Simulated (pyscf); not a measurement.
Optimised with ωB97X-D3(BJ)/def2-SVP in PySCF. Correlated levels are frozen-core, on RHF or UHF. ΔMP2 is the change of the MP2 total energy from the triple- to the quadruple-zeta basis.

Estimate by transition-state theory (the high-pressure limit) the rate constant of :HC–CH=C=CH₂ [singlet] → cyclic C₄H₄ (SMILES C1=C2CC12) (singlet surface; none broken, C–C, C–C formed) at 600 K, with CCSD(T)/def2-TZVPP + ΔMP2(QZVPP) energies (ideal gas, 1 atm, RRHO with modes under 100 cm⁻¹ raised to 100, one conformer, R ln 2 for rigid chiral ones; no tunnelling).

The electronic barrier is 9.9 kcal/mol and the thermal terms add +1.2, so ΔG‡ = 11.1 kcal/mol. With k_BT/h = 1.25e+13 s⁻¹ and RT = 1.192 kcal/mol, k = 1.1e+09 s⁻¹, a half-life of 6.3e-10 s through this channel alone. Wigner's tunnelling factor for 454i cm⁻¹ would be 1.05. A shift of 1 kcal/mol in the barrier changes k by a factor 2.3. :HC–CH=C=CH₂ [singlet] lies 66.6 kcal/mol over its isomer HC≡C–CH=CH₂, and others may lie lower still (electronic energy, ωB97M-D3(BJ)). cyclic C₄H₄ (SMILES C1=C2CC12) lies 43.5 kcal/mol over its isomer HC≡C–CH=CH₂, and others may lie lower still (electronic energy, ωB97M-D3(BJ)). One saddle was located; it need not be the lowest between these sides. A restricted singlet here is unstable towards spin polarisation, as is usual where a triplet lies low; its energy is less safe. The CCSD(T) − MP2 part came from the unnamed code, without density fitting, on the same reference.
